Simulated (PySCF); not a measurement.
## TDDFT excited states: C6H10

Spirohexane, C6H10.
SMILES: `C1CC2(C1)CC2`

Level of theory: TDDFT B3LYP/def2-SVPD, vertical, gas phase, core orbitals frozen in the response in PySCF. Isolated species at its GFN2-xTB geometry, gas phase.

```
state  E (eV)  λ (nm)  ν̃ (cm⁻¹)       f  symmetry  main configurations (H = HOMO, L = LUMO)
   S1    7.12   174.1      57430   0.026  B1 or B2                                 H→L (98%)
   S2    7.31   169.6      58960  0.0007         –                               H-1→L (94%)
   S3    7.41   167.4      59730  0.0040  B1 or B2                               H→L+1 (97%)
   S4    7.62   162.8      61430   0.022        A1                             H-1→L+1 (92%)
   S5    7.67   161.7      61830  0.0024        A1                               H→L+2 (94%)
   S6    7.84   158.2      63210  0.0000         –                               H→L+3 (98%)
   S7    7.87   157.6      63450   0.036  B1 or B2                             H-1→L+2 (99%)
   S8    8.04   154.3      64820  0.0003         –                             H-1→L+3 (96%)
```

Triplets, Tamm–Dancoff:

| state | E (eV) | λ (nm) | main configurations (H = HOMO, L = LUMO) |
| --- | --- | --- | --- |
| T1 | 7.03 | 176.4 | H→L (95%) |
| T2 | 7.21 | 171.9 | H-1→L (88%), H-1→L+1 (8%) |
| T3 | 7.31 | 169.6 | H→L+1 (94%) |

The lowest singlet lies at 7.12 eV (174 nm, vacuum ultraviolet) and is weak; its leading configuration is HOMO→LUMO (98%). The most intense listed level is S7 at 7.87 eV (158 nm, f = 0.036), 0.75 eV above S1. Löwdin shares by element: HOMO carbon 67% or more (atoms not listed hold the other 33%); LUMO carbon 42% or more (atoms not listed hold the other 58%). The listed states span 0.92 eV, and the widest gap between neighbours is 0.21 eV (S3 to S4). Weighted by f, the mean energy of these states is 7.57 eV. Of the 8 states listed, 3 reach f = 0.01 and 2 stay under 0.0005. Symmetry labels in C2v follow from the direction of the transition dipole and are given only for states with f of 0.002 or more; B1 and B2 swap with the choice of axes. Only the lowest 8 singlets were computed, as vertical energies without vibronic structure.

Cost: the TDDFT B3LYP/def2-SVPD run behind this (16 atoms in its input) needed 32 s of wall time on one thread (processor not recorded).
